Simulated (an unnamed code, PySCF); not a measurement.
Wanted: the gas-phase enthalpy of formation of FC(Cl)(Cl)Cl [trichloro(fluoro)methane] at 298 K. Reaction (SMILES): FC(Cl)(Cl)Cl + 3 C (CH4) → 3 CCl (CH3Cl) + CF (CH3F); bond separation energy.

Geometries: B3LYP-D3(BJ)/def2-TZVP minima from the unnamed code. Cores are frozen in the correlated levels unless marked. Open shells are spin-unrestricted. No spin-orbit coupling. No relativistic terms. CBS marks a two-point X^-3 extrapolation of the correlation energy; Hartree-Fock from the larger set. Thermal terms are rigid-rotor harmonic-oscillator values from B3LYP-D3(BJ) frequencies (unnamed code or PySCF) at 298.15 K and 1 atm. 1 Eh = 627.5095 kcal/mol. PBE is always shown; the other two functionals were drawn at random. The atomisation route leaves out scalar relativity and anharmonic zero-point terms, the atoms' spin-orbit terms, and in the frozen-core level the core correlation. Atomic data: G2/97 table in ASE.

Tabulated enthalpies of formation of the partners: C (CH4) -17.8 kcal/mol, ATcT 1.112; CCl (CH3Cl) -19.7 kcal/mol, ATcT 1.112; CF (CH3F) -56.5 kcal/mol, ATcT 1.112.

```csv
level,computed ΔH of the reaction (kcal/mol),ΔHf by atomisation and measured atoms (kcal/mol)
PBE/def2-TZVPD (unnamed code),8.2,-93.9
B3LYP-D3(BJ)/def2-TZVPD (unnamed code + dftd3),4.5,-63.5
PBE0-D4/def2-TZVPD (unnamed code + dftd4),6.2,-78.6
"CCSD(T)/CBS(cc-pV(T+d)Z,cc-pV(Q+d)Z) (unnamed code)",5.7,-70.7
```

### Question
Derive ΔHf from the reaction at each level, and compare how far the levels part by the two routes.

### Answer

The partners sum to -62.2 kcal/mol (products minus other reactants), so ΔHf = (-62.2 - ΔH):
- PBE/def2-TZVPD: -70.4; errors -0.9 by the reaction, -24.4 by atomisation
- B3LYP-D3(BJ)/def2-TZVPD: -66.7; errors +2.8 by the reaction, +6.0 by atomisation
- PBE0-D4/def2-TZVPD: -68.4; errors +1.1 by the reaction, -9.1 by atomisation
- CCSD(T)/CBS(cc-pV(T+d)Z,cc-pV(Q+d)Z): -67.9; errors +1.6 by the reaction, -1.2 by atomisation
All levels span 3.7 kcal/mol by the reaction and 30.4 by atomisation; without PBE they span 1.7 and 15.1. The errors are against the measured -69.5 kcal/mol (ATcT 1.112).
